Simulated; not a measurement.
Pulling the pair apart

The pair of HCl (SMILES Cl, atoms 1–2) and C3H6 (SMILES C1CC1, atoms 3–11), both closed shells, in one local arrangement (a lower one may exist), relaxed at PBE0-D4/def2-TZVP:

```xyz
11
angstrom
Cl -0.0764 -1.1644 -3.0917
H -0.0465 -0.7101 -1.8844
C -0.0792 -0.6456 0.4151
C 0.0335 0.5104 1.3551
C 0.0865 0.7578 -0.1175
H 0.7630 -1.3227 0.3416
H -1.0470 -1.1207 0.3104
H 0.9520 0.6156 1.9181
H -0.8576 0.8175 1.8872
H -0.7692 1.2319 -0.5825
H 1.0408 1.0302 -0.5514
```

C3H6 is shifted rigidly along the line between the mean atom positions of the two fragments (negative: closer). Counterpoise interaction energies in kcal/mol. Computed with an electronic-structure code (basis: def2-TZVPPD); correlated methods freeze the cores. B3LYP uses VWN-RPA correlation.

```
shift (Å)  B3LYP-D4  PBE0-D4  PBE-D4
    -0.35     -0.64    -1.83   -2.06
    -0.18     -2.50    -3.27   -3.48
     0.00     -3.11    -3.61   -3.79
     0.18     -3.08    -3.43   -3.58
     0.43     -2.61    -2.86   -2.98
     0.89     -1.57    -1.79   -1.85
     1.77     -0.51    -0.65   -0.65
     3.54     -0.05    -0.09   -0.08
```

At the largest shift the D4 term itself is slightly repulsive (B3LYP-D4 +1.6 meV, PBE0-D4 +0.2 meV, PBE-D4 +0.6 meV): a quirk of that model, not of the functional.

(1) What does CCSD(T) give at these shifts? (To be estimated.)

The T1 diagnostic stays at or below 0.008.

Answers

(1) The calculation gives: -0.09, -2.12, -2.85, -2.91, -2.54, -1.62, -0.61, -0.12 kcal/mol. For zero shift, CCSD(T) at an estimated basis limit (MP2 extrapolated from triple and quadruple zeta, plus CCSD(T) − MP2 in triple zeta) gives -3.27 kcal/mol. These are counterpoise interaction energies, counted from the two frozen fragments.

For scale, one of the runs: CCSD(T)/def2-TZVPPD, 281 basis functions, launched by `dft run in.yaml --threads 4 --pin off --events-out ev --progress --plain --max-ram 9574MiB`. Time: 3.2 min of wall clock on 4 CPU threads of an Arm Neoverse V1; the host was shared. Peak host memory: 8.1 GiB.
